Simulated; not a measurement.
Spin states of SiH4, started from a rough parent molecule geometry. Each multiplicity (1, 3) was relaxed separately, from its own PBE0/def2-TZVP geometry; that of the singlet:

```xyz
5

Si     0.0000     0.0000     0.0000
H     -0.1745     1.2277    -0.8165
H     -0.7570     0.1382     1.2697
H      1.4409    -0.1932     0.3014
H     -0.5093    -1.1728    -0.7547
```

Charge 0. Energies are electronic, without zero-point terms. Runs at multiplicity 5 are not shown (unconverged, doubtful or too high), so this orders the listed states alone. The multiplicity alone is fixed; the spatial state is the one that the search reached.

Results with frozen-core CCSD(T)/def2-TZVP (unrestricted):

| state | ΔE (kcal/mol) | <S²> of the reference | point group | bonding | Hessian |
|---|---|---|---|---|---|
| singlet | 0.0 | 0.00 | Td | same bonds, tetrahedral | minimum |
| triplet | 93.6 | 2.00 | C1 | separated H3Si + H (closest contact H···H 5.2 Å), [H].[SiH3] | very flat minimum (lowest mode 4 cm⁻¹; its symmetry is not resolved) |

- singlet: distances Si1–H2 1.481 Å, Si1–H3 1.481 Å, Si1–H4 1.481 Å, Si1–H5 1.481 Å; angles at Si1 109, 109, 109, 109, 109, 109°.
- triplet: distances Si1–H3 1.482 Å, Si1–H4 1.482 Å, Si1–H5 1.482 Å; angles at Si1 111, 111, 111°.

triplet: Which piece holds the spin is not read from the run.
triplet: Distances between the pieces and their soft modes are only loosely converged.
